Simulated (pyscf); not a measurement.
`[H]` [doublet] + `[O][OH]` [doublet] → `[OH]` [doublet] + `[OH]` [doublet] (substitution at O; triplet surface; O–O broken, H–O formed). PySCF, gas phase, ωB97X-D3(BJ)/def2-SVP geometries. MP2 and CC: frozen core, UHF for open shells. ΔMP2 is the change of the MP2 total energy from the triple- to the quadruple-zeta basis. Energies in kJ/mol from the separated reactants.

```json
[
 {"level": "ωB97X-D3(BJ)/def2-TZVP", "barrier": "74.7", "reaction energy": "-143.1"},
 {"level": "PBE/def2-TZVP", "barrier": "20.7", "reaction energy": "-95.9"},
 {"level": "B3LYP-D3(BJ)/def2-TZVP", "barrier": "36.1", "reaction energy": "-153.0"},
 {"level": "HF/def2-TZVP", "barrier": "137.7", "reaction energy": "-264.0"},
 {"level": "MP2/def2-QZVPP", "barrier": "103.5", "reaction energy": "-156.2"},
 {"level": "CCSD(T)/def2-TZVPP", "barrier": "62.1", "reaction energy": "-170.9"},
 {"level": "CCSD(T)/def2-TZVPP + ΔMP2(QZVPP)", "barrier": "[?]", "reaction energy": "[?]"}
]
```

Complete the blanks.


- CCSD(T)/def2-TZVPP + ΔMP2(QZVPP), barrier: 62.2
- CCSD(T)/def2-TZVPP + ΔMP2(QZVPP), reaction energy: -170.2

H• + •O–OH also meet on a surface of lower spin, which isn't treated here. OH• + OH• also meet on a surface of lower spin, which isn't treated here. This is the saddle that the search found; another between the same sides may lie lower. The angle at the attacked O is 151°. The CCSD(T) − MP2 part came from the unnamed code, without density fitting, on the same reference. An open-shell T1 diagnostic exceeds 0.045. Left out: the spin-orbit lowering of OH.
